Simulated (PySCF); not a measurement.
CHO, charge -1, singlet, at the geometry of the source list. Base run: PySCF with CCSD(T)/cc-pVTZ.

Input for PySCF:
```python
from pyscf import gto, scf, cc

mol = gto.M(
    atom='''
O     0.00000000    0.31146300    1.00926000
C     0.00000000    0.31146300   -0.21085500
H     0.00000000   -0.62292700   -0.79840500
''',
    basis='cc-pvtz',
    charge=-1,
    verbose=4,
    max_memory=1800,
)

mf = scf.RHF(mol)
mf.kernel()

mycc = cc.CCSD(mf, frozen=2)
mycc.kernel()
et = mycc.ccsd_t()
print('E(CCSD(T)) = %.10f' % (mycc.e_tot + et))
```

The base run was repeated with changes; each row names its change, and settings that it needs were set with it.

```tsv
change	ΔE vs base (mEh)	MP2 correlation (Eh)	CC correlation without the perturbative part (Eh)	basis functions
base	0.000	-0.39448	-0.40401	74
method = mp2	?	-0.39448	-	74
method = cisd	49.403	-	-	74
method = ccsd	17.338	-0.39448	-0.40401	74
```

Question: Complete the blanks.

Answer: 
- method = mp2, ΔE vs base (mEh): 26.862
